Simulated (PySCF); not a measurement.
Isomers of C3H4O2.

All values: PBE0/pcSseg-1 (PySCF) at PBE0-D3(BJ)/def2-SVP geometries, gas phase, one conformer each.

(1) Rank by HOMO energy, highest first.
A. `[CH2:1]=[C:2]([OH:3])[CH:4]=[O:5]` with C1–C2–O3–H 180°, C1–C2–C4–O5 180°
B. `[CH2:1]=[CH:2][O:3][CH:4]=[O:5]` with C1–C2–O3–C4 -179°, C2–O3–C4–O5 -1°
C. `C1COC1=O` (β–propiolactone)
D. `O=C1COC1` (3-oxetanone)

(2) Rank by HOMO–LUMO gap, highest first.
A. `O=C1CCO1` (β–propiolactone)
B. `[CH2:1]=[C:2]([OH:3])[CH:4]=[O:5]` with C1–C2–O3–H 180°, C1–C2–C4–O5 180° (2-hydroxyprop-2-enal)
C. `[CH2:1]=[CH:2][O:3][CH:4]=[O:5]` with C1–C2–O3–C4 -179°, C2–O3–C4–O5 -1°
D. `O=C1COC1` (3-oxetanone)

(3) Rank by the lowest Hirshfeld charge on any atom, lowest value first.
A. `[CH2:1]=[CH:2][O:3][CH:4]=[O:5]` with C1–C2–O3–C4 -179°, C2–O3–C4–O5 -1°
B. `O=C1COC1` (3-oxetanone)
C. `[CH2:1]=[C:2]([OH:3])[CH:4]=[O:5]` with C1–C2–O3–H 180°, C1–C2–C4–O5 180°
D. `C1(CCO1)=O` (β–propiolactone)

Answers

(1) A (-7.41 eV), B (-7.59 eV), D (-7.79 eV), C (-8.22 eV).

(2) A (8.42 eV), C (6.91 eV), D (6.75 eV), B (5.39 eV).

(3) D (-0.256 e), A (-0.240 e), B (-0.224 e), C (-0.212 e).

All values together:

| SMILES | μ (D) | HOMO (eV) | LUMO (eV) | lowest IAO charge (e) | highest IAO charge (e) | lowest Hirshfeld charge (e) | highest Hirshfeld charge (e) |
| --- | --- | --- | --- | --- | --- | --- | --- |
| O=C1CCO1 | 4.29 | -8.22 | 0.20 | -0.410 (O) | +0.538 (C) | -0.256 (O) | +0.206 (C) |
| C=C(O)C=O | 1.93 | -7.41 | -2.02 | -0.466 (O) | +0.365 (H) | -0.212 (O) | +0.155 (H) |
| C=COC=O | 1.58 | -7.59 | -0.68 | -0.427 (O) | +0.402 (C) | -0.240 (O) | +0.185 (C) |
| O=C1COC1 | 0.82 | -7.79 | -1.04 | -0.415 (O) | +0.381 (C) | -0.224 (O) | +0.166 (C) |

Conformers: `[CH2:1]=[C:2]([OH:3])[CH:4]=[O:5]` with C1–C2–O3–H 180°, C1–C2–C4–O5 180°; `[CH2:1]=[CH:2][O:3][CH:4]=[O:5]` with C1–C2–O3–C4 -179°, C2–O3–C4–O5 -1°.

Time and hardware: 4 timed runs behind this (PBE0/pcSseg-1 NMR shielding; inputs of 9 atoms) took 5.9 to 9.1 s of wall time each, on one thread of Arm Neoverse V1 (where recorded). Some hosts were shared with other jobs.
